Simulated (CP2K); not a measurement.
# GFN2-xTB run of BH2O (SMILES [BH]O)

Aim: the vertical ionisation energy of BH2O at GFN2-xTB, from 2 runs. 

Program for the calculation: CP2K 2026.2.

5 further runs of the same task are left out: 1 that didn't finish, 4 set aside as unsound or not needed.

## Step 1: The system as given

BH2O: 4 atoms, total charge 0, spin state doublet. SMILES: `[BH]O`. The shape is that of a PBE0-D4/def2-TZVP optimisation.

Bond lengths: B1–O2 1.333 Å, B1–H3 1.200 Å, O2–H4 0.961 Å. Angles: B1–O2–H4 114.6°, O2–B1–H3 120.9°.

## Step 2: The energy at GFN2-xTB

File molecule.pdb:

```
HETATM    1 B    MOL A   1      -0.006  -0.486   0.388  1.00  0.00           B
HETATM    2 O    MOL A   1       0.120   0.544  -0.449  1.00  0.00           O
HETATM    3 H    MOL A   1      -1.064  -1.032   0.540  1.00  0.00           H
HETATM    4 H    MOL A   1       1.006   0.913  -0.500  1.00  0.00           H
END
```

File mol.inp:

```
&FORCE_EVAL
   METHOD QUICKSTEP
   &DFT
      CHARGE 0
      MULTIPLICITY 2
      UNRESTRICTED_KOHN_SHAM T
      &QS
         METHOD XTB
         EPS_DEFAULT 1.0E-10
         &XTB
            GFN_TYPE TBLITE
            &TBLITE
               METHOD GFN2
            &END TBLITE
            CHECK_ATOMIC_CHARGES F
         &END XTB
      &END QS
      &POISSON
         PERIODIC NONE
         POISSON_SOLVER ANALYTIC
      &END POISSON
      # SCF settings
      &SCF
         SCF_GUESS ATOMIC
         EPS_SCF 1.0E-06
         MAX_SCF 150
         ADDED_MOS 2
         &DIAGONALIZATION
            ALGORITHM STANDARD
         &END DIAGONALIZATION
         &MIXING
            METHOD DIRECT_P_MIXING
            ALPHA 0.4
         &END MIXING
         &SMEAR ON
            METHOD FERMI_DIRAC
            ELECTRONIC_TEMPERATURE [K] 300
            FIXED_MAGNETIC_MOMENT 1.0
         &END SMEAR
      &END SCF
      &PRINT
         &MOMENTS
            PERIODIC F
            REFERENCE COM
            MAX_MOMENT 1
         &END MOMENTS
         &MO ON
            ENERGIES T
            OCCUPATION_NUMBERS T
            NDIGITS 6
            &EACH
               QS_SCF 0
            &END EACH
            ADD_LAST NUMERIC
         &END MO
         &HIRSHFELD OFF
         &END HIRSHFELD
      &END PRINT
   &END DFT
   # atoms, cell and kinds
   &SUBSYS
      &CELL
         ABC [angstrom] 12.1 11.9 11
         PERIODIC NONE
      &END CELL
      &TOPOLOGY
         COORD_FILE_NAME molecule.pdb
         COORD_FILE_FORMAT PDB
         CONN_FILE_FORMAT OFF
         &CENTER_COORDINATES
         &END CENTER_COORDINATES
      &END TOPOLOGY
   &END SUBSYS
&END FORCE_EVAL

&GLOBAL
   PROJECT mol
   RUN_TYPE ENERGY
   PRINT_LEVEL MEDIUM
&END GLOBAL
```

On the command line:

```bash
OMP_NUM_THREADS=1 cp2k.psmp -i mol.inp -o mol.out
```

Output:

```text
CP2K| version string:                                       CP2K version 2026.2
[...]
 GLOBAL| Method name                                                        CP2K
[...]
 GLOBAL| Run type                                                         ENERGY
[...]
                             - Atoms:                                          4
[...]
                             - Spherical basis functions:                     10
[...]
 Number of electrons:                                                          6
[...]
  *** SCF run converged in    14 steps ***
[...]
  Fermi energy:                                                -0.25500605690258
[...]
 TB_DIPOLE| Moment [Debye]          1.74945331       0.21244441       0.33654209
 TB_DIPOLE| Derivative [a.u.]       0.00000000       0.00000000       0.00000000
[...]
 ENERGY| Total FORCE_EVAL ( QS ) energy [hartree]             -6.263672554989142
[...]
```

Run time: 0.3 s. Hardware: 1 thread of Arm Neoverse V1, shared host.

## Step 3: The singlet cation

molecule.pdb is that of step 2.

File job.inp:

```
&global
  project job
  run_type ENERGY
  print_level MEDIUM
&end

&force_eval
  method Quickstep
  &dft
    charge 1
    multiplicity 1
    &qs
      method XTB
      eps_default 1.0E-10
      &xtb
        gfn_type TBLITE
        &tblite
          method GFN2
        &end
        check_atomic_charges F
      &end
    &end
    &poisson
      periodic NONE
      poisson_solver ANALYTIC
    &end
    &scf
      scf_guess ATOMIC
      eps_scf 1.0E-06
      max_scf 150
      added_mos 2
      &diagonalization
        algorithm STANDARD
      &end
      &mixing
        method DIRECT_P_MIXING
        alpha 0.4
      &end
      &smear ON
        method FERMI_DIRAC
        electronic_temperature [K] 300
      &end
    &end
    &print
      &moments
        periodic F
        reference COM
        max_moment 1
      &end
      &mo ON
        energies T
        occupation_numbers T
        ndigits 6
        &each
          qs_scf 0
        &end
        add_last NUMERIC
      &end
      &hirshfeld OFF
      &end
    &end
  &end
  &subsys
    &cell
      abc [angstrom] 12.1 11.9 11
      periodic NONE
    &end
    &topology
      coord_file_name molecule.pdb
      coord_file_format PDB
      conn_file_format OFF
      &center_coordinates
      &end
    &end
  &end
&end
```

On the command line:

```bash
OMP_NUM_THREADS=1 cp2k.psmp -i job.inp > job.out 2>&1
```

Output:

```text
CP2K| version string:                                       CP2K version 2026.2
[...]
 GLOBAL| Method name                                                        CP2K
[...]
 GLOBAL| Run type                                                         ENERGY
[...]
                             - Atoms:                                          4
[...]
                             - Spherical basis functions:                     10
[...]
 Number of electrons:                                                         10
[...]
  *** SCF run converged in    20 steps ***
[...]
  Fermi energy:                                                -0.66621513513432
[...]
 TB_DIPOLE| Moment [Debye]          0.73966180      -1.11034040       1.16273029
 TB_DIPOLE| Derivative [a.u.]       0.00000000       0.00000000       0.00000000
[...]
 ENERGY| Total FORCE_EVAL ( QS ) energy [hartree]             -5.809082441092603
[...]
```

It took 0.28 s on 1 thread of Arm Neoverse V1, shared host.

## Step 4: Outcome

At GFN2-xTB:

| quantity | value |
| --- | --- |
| doublet BH2O: total energy | -6.26367 Eh |
| doublet BH2O: dipole moment (from atomic charges alone) | 1.79 D |
| doublet BH2O: HOMO energy (highest over α and β) | -7.53 eV |
| doublet BH2O: LUMO energy (lowest over α and β) | -6.51 eV |
| doublet BH2O: dispersion energy | -1.99 kJ/mol |
| singlet cation: total energy | -5.80908 Eh |
| singlet cation: HOMO energy | -21.43 eV |
| singlet cation: LUMO energy | -17.21 eV |
| singlet cation: HOMO–LUMO gap | 4.22 eV |
| singlet cation: dispersion energy | -1.14 kJ/mol |
| vertical ionisation energy (to the singlet cation) | 12.370 eV |

**Reading.** Removing an electron at fixed nuclei costs 12.37 eV (285 kcal/mol). Only the singlet of the ionised species was computed; a triplet could lie lower. xTB total energies overstate such differences by several eV unless an empirical shift is taken off; none is applied here. The dipole (doublet BH2O) comes from point charges on the atoms alone, without atomic dipoles, so it is partial.
